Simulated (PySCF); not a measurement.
Geometries of 2 isomers of C4H5N, from PBE0-D3(BJ)/def2-SVP geometry optimisation, gas phase (PySCF). One conformer each, no zero-point energy, no frequencies.

Question: Which isomer lies lower at this level?
A.
```xyz
10
angstrom
C      2.778   -0.311   -0.152
N      1.657   -0.195    0.175
C      0.329   -0.058    0.569
C     -0.754   -0.668   -0.277
C     -0.589    0.819   -0.235
H      0.202   -0.075    1.655
H     -0.431   -1.191   -1.181
H     -1.597   -1.127    0.244
H     -0.157    1.309   -1.110
H     -1.315    1.421    0.317
```
B.
```xyz
10
angstrom
N      2.810   -0.313   -0.140
C      1.703   -0.202    0.184
C      0.326   -0.062    0.575
C     -0.759   -0.662   -0.290
C     -0.595    0.818   -0.238
H      0.173   -0.084    1.658
H     -0.443   -1.186   -1.194
H     -1.603   -1.119    0.233
H     -0.165    1.322   -1.106
H     -1.322    1.412    0.322
```

Answer: B. That is `N#CC1CC1`, 21.7 kcal/mol below the other.

```tsv
SMILES	atoms numbered as above	E (Eh)	relative (kcal/mol)	relative (kJ/mol)	dipole (D)
N#CC1CC1	[N:1]#[C:2][CH:3]1[CH2:4][CH2:5]1	-209.73903	0.0	0.0	4.15
[C-]#[N+]C1CC1	[C-:1]#[N+:2][CH:3]1[CH2:4][CH2:5]1	-209.70443	21.7	90.8	4.00
```

Timing: of two timed runs behind this (PBE0-D3(BJ)/def2-SVP geometry optimisation; inputs of 10 atoms), the shorter took 15 s of wall time and the longer 20 s, on one thread of AMD EPYC 9R45 or Arm Neoverse V2. The hosts were shared with other jobs.
